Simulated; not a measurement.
## Cost against result

Saddle point of C₂H₂F₄, singlet (C₂H₂F₄ (FC(F)C(F)F) → C₂HF₃ (FC=C(F)F) + HF; bonds formed: F1–H8; bonds broken: F1–C2, C5–H8), PBE0-D4/def2-TZVP structure:

F1  (-1.623, -0.481, 0.562)
C2  (0.118, -0.654, -0.312)
H3  (-0.388, -0.944, -1.225)
F4  (0.623, -1.603, 0.396)
C5  (0.374, 0.698, 0.049)
F6  (1.386, 0.929, 0.887)
F7  (0.364, 1.587, -0.953)
H8  (-0.854, 0.470, 0.597)
(Å)

Barriers are electronic and count from the start structure reached by relaxing down the imaginary mode.

Computed with an electronic-structure code (basis: as named in each row); correlated methods freeze the cores. B3LYP uses VWN-RPA correlation. Extrapolation: Hartree–Fock as exp(−7.88 √X), correlation as X^−2.97.

Times are rough, for one single point on 4 threads of a shared host (Arm Neoverse V1).

The estimate by CCSD(T) at an estimated basis limit (MP2 extrapolated from triple and quadruple zeta, plus CCSD(T) − MP2 in triple zeta) is 86.49 kcal/mol.

```json
{"method": "HF", "basis": "STO-3G", "time (s)": "under 1", "barrier (kcal/mol)": "145.20", "method less estimate": "58.71"}
{"method": "PBE-D4", "basis": "STO-3G", "time (s)": "under 1", "barrier (kcal/mol)": "73.68", "method less estimate": "-12.81"}
{"method": "SPW92", "basis": "def2-SVP", "time (s)": "under 1", "barrier (kcal/mol)": "73.01", "method less estimate": "-13.48"}
{"method": "B3LYP-D4", "basis": "6-31G", "time (s)": "under 1", "barrier (kcal/mol)": "79.31", "method less estimate": "-7.18"}
{"method": "PBE-D4", "basis": "def2-SVP", "time (s)": "under 1", "barrier (kcal/mol)": "73.71", "method less estimate": "-12.78"}
{"method": "PBE0-D4", "basis": "def2-SVP", "time (s)": "under 1", "barrier (kcal/mol)": "84.39", "method less estimate": "-2.10"}
{"method": "SPW92", "basis": "def2-TZVPP", "time (s)": "under 1", "barrier (kcal/mol)": "70.61", "method less estimate": "-15.88"}
{"method": "PBE-D4", "basis": "def2-TZVPP", "time (s)": "2", "barrier (kcal/mol)": "71.43", "method less estimate": "-15.06"}
{"method": "BLYP-D4", "basis": "def2-TZVPP", "time (s)": "2", "barrier (kcal/mol)": "71.17", "method less estimate": "-15.32"}
{"method": "B3LYP-D4", "basis": "def2-TZVPP", "time (s)": "2", "barrier (kcal/mol)": "79.72", "method less estimate": "-6.77"}
{"method": "BHLYP-D4", "basis": "def2-TZVPP", "time (s)": "2", "barrier (kcal/mol)": "90.85", "method less estimate": "4.36"}
{"method": "PBE0-D4", "basis": "def2-TZVPP", "time (s)": "2", "barrier (kcal/mol)": "81.85", "method less estimate": "-4.64"}
{"method": "CAM-B3LYP-D4", "basis": "def2-TZVPP", "time (s)": "2", "barrier (kcal/mol)": "83.63", "method less estimate": "-2.86"}
{"method": "r2SCAN-D4", "basis": "def2-TZVPP", "time (s)": "3", "barrier (kcal/mol)": "78.48", "method less estimate": "-8.01"}
{"method": "wB97M-V", "basis": "def2-SVP", "time (s)": "3", "barrier (kcal/mol)": "85.91", "method less estimate": "-0.58"}
{"method": "r2SCAN0-D4", "basis": "def2-TZVPP", "time (s)": "3", "barrier (kcal/mol)": "85.85", "method less estimate": "-0.64"}
{"method": "B2PLYP", "basis": "def2-TZVPP", "time (s)": "4", "barrier (kcal/mol)": "83.08", "method less estimate": "-3.41"}
{"method": "PBE-QIDH", "basis": "def2-TZVPP", "time (s)": "4", "barrier (kcal/mol)": "88.59", "method less estimate": "2.10"}
{"method": "RPA on PBE", "basis": "def2-TZVPP", "time (s)": "4", "barrier (kcal/mol)": "84.39", "method less estimate": "-2.10"}
{"method": "wB97X-V", "basis": "def2-TZVPP", "time (s)": "6", "barrier (kcal/mol)": "85.76", "method less estimate": "-0.73"}
{"method": "CCSD(T)", "basis": "def2-SVP", "time (s)": "6", "barrier (kcal/mol)": "91.96", "method less estimate": "5.47"}
{"method": "wB97M-V", "basis": "def2-TZVPP", "time (s)": "6", "barrier (kcal/mol)": "83.34", "method less estimate": "-3.15"}
{"method": "B97M-V", "basis": "def2-TZVPP", "time (s)": "7", "barrier (kcal/mol)": "82.20", "method less estimate": "-4.29"}
{"method": "MP2", "basis": "def2-QZVPP", "time (s)": "17", "barrier (kcal/mol)": "87.32", "method less estimate": "0.83"}
{"method": "CCSD(T)", "basis": "def2-TZVPP", "time (s)": "170", "barrier (kcal/mol)": "87.59", "method less estimate": "1.10"}
```

All methods are single points on the PBE0-D4 structures.

The T1 diagnostic stays at or below 0.020.
